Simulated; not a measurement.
Total energies of C$_{3}$H$_{5}$F, SMILES `FC1CC1`.

| atom | x (Å) | y (Å) | z (Å) |
| --- | --- | --- | --- |
| F1 | 1.610 | -0.328 | -0.981 |
| C2 | 0.301 | -0.457 | -0.614 |
| C3 | -0.409 | 0.764 | -0.165 |
| C4 | -0.025 | -0.312 | 0.825 |
| H5 | -0.208 | -1.197 | -1.220 |
| H6 | 0.172 | 1.677 | -0.141 |
| H7 | -1.450 | 0.888 | -0.437 |
| H8 | 0.804 | -0.091 | 1.486 |
| H9 | -0.796 | -0.943 | 1.248 |

The species carries charge 0 and has multiplicity 1. The structure was optimised at the PBE0-D4/def2-TZVP level. Basis def2-TZVPP.

RPA on PBE orbitals: Hartree–Fock energy of these orbitals -215.95840 Eh, correlation -1.20075 Eh (frozen core).

| functional | kind | energy without D4 (Eh) | D4 term (kJ/mol) |
| --- | --- | --- | --- |
| PBE | GGA | -216.96214 | -11.6 |
| r2SCAN | meta-GGA | -217.10272 | -2.8 |
| B97M-V | meta-GGA with VV10 | -217.18526 | – |
| PBE0 | global hybrid, 25 % exact exchange | -216.97989 | -9.5 |
| r2SCAN0 | meta-GGA hybrid, 25 % | -217.07980 | -3.2 |
| HSE06 (plane-wave form) | screened hybrid | -216.96857 | -8.7 |
| BHLYP | global hybrid, 50 % | -217.10454 | -12.2 |
| CAM-B3LYP | range-separated hybrid | -217.12774 | -9.3 |
| ωB97M-V | range-separated hybrid meta-GGA with VV10 | -217.13165 | – |
| PBE-QIDH | double hybrid | -216.94897 | – |

Question: Give the same for LDA (SPW92), revPBE, BLYP, B3LYP, r2SCANh, LC-ωPBE, ωB97X-V, B2PLYP. (Best estimate.)

Answer: The calculation gave: 
```json
{"functional": "LDA (SPW92)", "kind": "LDA", "energy without D4 (Eh)": "-215.47937", "D4 term (kJ/mol)": "–"}
{"functional": "revPBE", "kind": "GGA", "energy without D4 (Eh)": "-217.14961", "D4 term (kJ/mol)": "-44.5"}
{"functional": "BLYP", "kind": "GGA", "energy without D4 (Eh)": "-217.14572", "D4 term (kJ/mol)": "-27.0"}
{"functional": "B3LYP", "kind": "global hybrid, 20 %", "energy without D4 (Eh)": "-217.22235", "D4 term (kJ/mol)": "-18.6"}
{"functional": "r2SCANh", "kind": "meta-GGA hybrid, 10 %", "energy without D4 (Eh)": "-217.09322", "D4 term (kJ/mol)": "-2.9"}
{"functional": "LC-ωPBE", "kind": "long-range corrected hybrid", "energy without D4 (Eh)": "-217.09374", "D4 term (kJ/mol)": "–"}
{"functional": "ωB97X-V", "kind": "range-separated hybrid GGA with VV10", "energy without D4 (Eh)": "-217.15240", "D4 term (kJ/mol)": "–"}
{"functional": "B2PLYP", "kind": "double hybrid", "energy without D4 (Eh)": "-217.05162", "D4 term (kJ/mol)": "–"}
```

B3LYP takes the VWN-RPA correlation (the form of Gaussian; ORCA's B3LYP/G). HSE06 is the plane-wave form, built on full-range PBE exchange. The double hybrids freeze the cores in their second-order part.

LC-ωPBE has ω = 0.4 bohr⁻¹.

Wall times of runs on this molecule (9 atoms): PBE0-D4/def2-TZVPP single point, 2.6 s; wB97X-V/def2-TZVPP single point, 7 s; B97M-V/def2-TZVPP single point, 10 s; wB97M-V/def2-TZVPP single point, 10 s; PBE0-D4/def2-TZVP relaxation, 18 s; PBE0-D4/def2-TZVP vibrational analysis, 61 s. They ran on 2 threads (processor not recorded). The program was a development build.
